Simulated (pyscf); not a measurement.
Thermochemistry of product channels of Cl–Ge:–Cl [singlet] + germylene (GeH₂) [singlet] on the singlet surface, in eV, from ωB97M-D3(BJ)/def2-TZVP energies (ideal gas, 1 atm, RRHO with modes under 100 cm⁻¹ raised to 100, one conformer, R ln 2 for chiral ones without a mode under 150 cm⁻¹). Single points on ωB97X-D3(BJ)/def2-SVP structures (PySCF, gas phase).

| products | ΔE | ΔH(298 K) | ΔG(298 K) | ΔG(1200 K) |
|---|---|---|---|---|
| Cl–Ge(Cl)=Ge: [singlet] + hydrogen (H₂) | +0.63 | +0.67 | +0.79 | +1.03 |
| Cl–Ge:–GeH₂–Cl [singlet] | -1.26 | -1.14 | -0.67 | +0.66 |
| chlorine (Cl–Cl) + :Ge=GeH₂ [singlet] | +3.62 | +3.66 | +3.69 | +3.77 |
| Cl–Ge(Cl)=GeH₂ | -0.79 | -0.70 | -0.26 | +1.00 |
| Cl–GeH(Cl)–GeH: [singlet] | -1.07 | -0.97 | -0.49 | +0.85 |

The channel to Cl–Ge:–GeH₂–Cl [singlet] turns unfavourable between 298 and 1200 K (ΔG from -0.67 eV to +0.66 eV). The channel to Cl–Ge(Cl)=GeH₂ turns unfavourable between 298 and 1200 K (ΔG from -0.26 eV to +1.00 eV). The channel to Cl–GeH(Cl)–GeH: [singlet] turns unfavourable between 298 and 1200 K (ΔG from -0.49 eV to +0.85 eV).

These are energies of the channels, which say nothing of barriers. A restricted singlet here is unstable towards spin polarisation, as is usual where a triplet lies low; its energy is less safe. Elements up to Kr have no core potential and no relativistic terms here.
